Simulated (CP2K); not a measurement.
# C6H6 (SMILES C=C1C=CC=C1) at GFN1-xTB

Aim: the vertical ionisation energy of C6H6 at GFN1-xTB, from 2 runs. 

The calculation is run with CP2K 2026.2.

1 further run of the same task is left out (set aside as unsound or not needed).

### 1 Starting point

The species is C6H6 (12 atoms), meant as a singlet with charge 0. SMILES: `C=C1C=CC=C1`. Geometry: relaxed at PBE0-D4/def2-TZVP.

Bond lengths: C1–C2 1.336 Å, C2–C3 1.465 Å, C3–C4 1.346 Å, C4–C5 1.466 Å, C2–C6 1.465 Å, C5–C6 1.346 Å, C1–H7 1.084 Å, C1–H8 1.084 Å, C3–H9 1.081 Å, C4–H10 1.082 Å, C5–H11 1.082 Å, C6–H12 1.081 Å. Some angles: C1–C2–C3 126.8°, C1–C2–C6 126.8°, C3–C2–C6 106.3°, C2–C3–C4 107.8°, C3–C4–C5 109.0°, C4–C5–C6 109.0°, C2–C6–C5 107.8°, C2–C1–H7 121.3°, C2–C1–H8 121.3°, C2–C3–H9 124.6°.

### 2 A single-point energy at GFN1-xTB

calc.inp

```
&GLOBAL
  PROJECT calc
  RUN_TYPE ENERGY
  PRINT_LEVEL MEDIUM
&END GLOBAL

&FORCE_EVAL
  METHOD QUICKSTEP
  &DFT
    &QS
      METHOD XTB
      EPS_DEFAULT 1.0E-10
      &XTB
        GFN_TYPE 1
        CHECK_ATOMIC_CHARGES F
      &END XTB
    &END QS
    &POISSON
      PERIODIC NONE
      POISSON_SOLVER ANALYTIC
    &END POISSON
    &SCF
      SCF_GUESS ATOMIC
      EPS_SCF 1.0E-07
      MAX_SCF 50
      &OT
        MINIMIZER DIIS
        PRECONDITIONER FULL_ALL
      &END OT
      &OUTER_SCF
        EPS_SCF 1.0E-07
        MAX_SCF 8
      &END OUTER_SCF
    &END SCF
    &PRINT
      &MOMENTS
        PERIODIC F
        REFERENCE COM
        MAX_MOMENT 1
      &END MOMENTS
      &MO_CUBES
        NLUMO 1
        NHOMO -1
        WRITE_CUBE F
      &END MO_CUBES
      &HIRSHFELD OFF
      &END HIRSHFELD
    &END PRINT
  &END DFT
  &SUBSYS
    &CELL
      ABC 13.1 14.4 14.1
      PERIODIC NONE
    &END CELL
    &COORD
      UNIT bohr
      C     -1.5459849    -3.0190265     1.7132257
      C     -0.5100371    -1.0162947     0.5773113
      C      1.2338022     0.8133381     1.7056668
      C      1.8232078     2.5275087    -0.0788016
      C      0.4941634     1.8848128    -2.4239517
      C     -0.8911948    -0.2142949    -2.0441167
      H     -2.8221170    -4.2704031     0.7114819
      H     -1.1440402    -3.4585768     3.6738166
      H      1.8942615     0.7456859     3.6365890
      H      3.0706160     4.1315082     0.1447530
      H      0.6296567     2.9509963    -4.1628777
      H     -2.0870135    -1.1795670    -3.3888459
    &END COORD
    &TOPOLOGY
      &CENTER_COORDINATES
      &END CENTER_COORDINATES
    &END TOPOLOGY
  &END SUBSYS
&END FORCE_EVAL
```

Run with:

```bash
$ OMP_NUM_THREADS=1 cp2k.psmp -i calc.inp -o calc.out
```

The log of the run:

```text
CP2K| version string:                                       CP2K version 2026.2
[...]
 GLOBAL| Method name                                                        CP2K
[...]
 GLOBAL| Run type                                                         ENERGY
[...]
                             - Atoms:                                         12
[...]
                             - Spherical basis functions:                     36
[...]
 Number of electrons:                                                         30
[...]
     1 OT DIIS     0.15E+00    0.0     0.01046140       -15.8425291155 -1.58E+01
[...]
     9 OT DIIS     0.15E+00    0.0     0.00000004       -15.8447111564 -2.86E-11
  *** SCF run converged in     9 steps ***
[...]
 TB_DIPOLE| Moment [Debye]         -0.24865071      -0.48060228       0.27252928
 TB_DIPOLE| Derivative [a.u.]       0.00000000       0.00000000       0.00000000
[...]
 ENERGY| Total FORCE_EVAL ( QS ) energy [hartree]            -15.844711156436061
[...]
```

Wall time 0.42 s (1 thread of Arm Neoverse V1, shared host); peak memory 0.15 GiB.

### 3 The doublet cation, same level

molecule.inp

```
&GLOBAL
 PROJECT_NAME molecule
 RUN_TYPE ENERGY
 PRINT_LEVEL MEDIUM
&END
&FORCE_EVAL
 METHOD QS
 &DFT
  CHARGE 1
  MULTIPLICITY 2
  LSD T
  &QS
   METHOD XTB
   EPS_DEFAULT 1.0E-10
   &XTB
    GFN_TYPE 1
    CHECK_ATOMIC_CHARGES F
   &END
  &END
  &POISSON
   PERIODIC NONE
   POISSON_SOLVER ANALYTIC
  &END
  &SCF
   SCF_GUESS ATOMIC
   EPS_SCF 1.0E-07
   MAX_SCF 50
   &OT
    MINIMIZER DIIS
    PRECONDITIONER FULL_ALL
   &END
   &OUTER_SCF
    EPS_SCF 1.0E-07
    MAX_SCF 8
   &END
  &END
  &PRINT
   &MOMENTS
    PERIODIC F
    REFERENCE COM
    MAX_MOMENT 1
   &END
   &MO_CUBES
    NLUMO 1
    NHOMO -1
    WRITE_CUBE F
   &END
   &HIRSHFELD OFF
   &END
  &END
 &END
 &SUBSYS
  &CELL
   ABC 13.1 14.4 14.1
   PERIODIC NONE
  &END
  &COORD
   UNIT bohr
   C     -1.5459849    -3.0190265     1.7132257
   C     -0.5100371    -1.0162947     0.5773113
   C      1.2338022     0.8133381     1.7056668
   C      1.8232078     2.5275087    -0.0788016
   C      0.4941634     1.8848128    -2.4239517
   C     -0.8911948    -0.2142949    -2.0441167
   H     -2.8221170    -4.2704031     0.7114819
   H     -1.1440402    -3.4585768     3.6738166
   H      1.8942615     0.7456859     3.6365890
   H      3.0706160     4.1315082     0.1447530
   H      0.6296567     2.9509963    -4.1628777
   H     -2.0870135    -1.1795670    -3.3888459
  &END
  &TOPOLOGY
   &CENTER_COORDINATES
   &END
  &END
 &END
&END
```

Run with:

```bash
$ OMP_NUM_THREADS=1 cp2k.psmp molecule.inp > molecule.out
```

The log of the run:

```text
CP2K| version string:                                       CP2K version 2026.2
[...]
 GLOBAL| Method name                                                        CP2K
[...]
 GLOBAL| Run type                                                         ENERGY
[...]
                             - Atoms:                                         12
[...]
                             - Spherical basis functions:                     36
[...]
 Number of electrons:                                                         15
[...]
     1 OT DIIS     0.15E+00    0.0     0.01364036       -15.2951369812 -1.53E+01
[...]
    12 OT DIIS     0.15E+00    0.0     0.00000008       -15.3146164858 -5.01E-12
  *** SCF run converged in    12 steps ***
[...]
 TB_DIPOLE| Moment [Debye]         -0.05631576      -0.10956364       0.06188217
 TB_DIPOLE| Derivative [a.u.]       0.00000000       0.00000000       0.00000000
[...]
 ENERGY| Total FORCE_EVAL ( QS ) energy [hartree]            -15.314616485825461
[...]
```

Run time: 0.54 s. Hardware: 1 thread of Arm Neoverse V1, shared host; peak memory 0.15 GiB.

### 4 Outcome

At GFN1-xTB:

| quantity | value |
| --- | --- |
| singlet C6H6: total energy | -15.84471 Eh |
| singlet C6H6: dipole moment (from atomic charges alone) | 0.61 D |
| singlet C6H6: HOMO energy | -11.11 eV |
| singlet C6H6: dispersion energy | -11.78 kJ/mol |
| doublet cation: total energy | -15.31462 Eh |
| doublet cation: HOMO energy (highest over α and β) | -17.75 eV |
| doublet cation: dispersion energy | -11.78 kJ/mol |
| vertical ionisation energy (to the doublet cation) | 14.425 eV |

**Reading.** Removing an electron at fixed nuclei costs 14.42 eV (1392 kJ/mol). No empirical shift is applied, and without it xTB methods put this difference several eV too high. The dipole (singlet C6H6) comes from point charges on the atoms alone, without atomic dipoles, so it is partial.
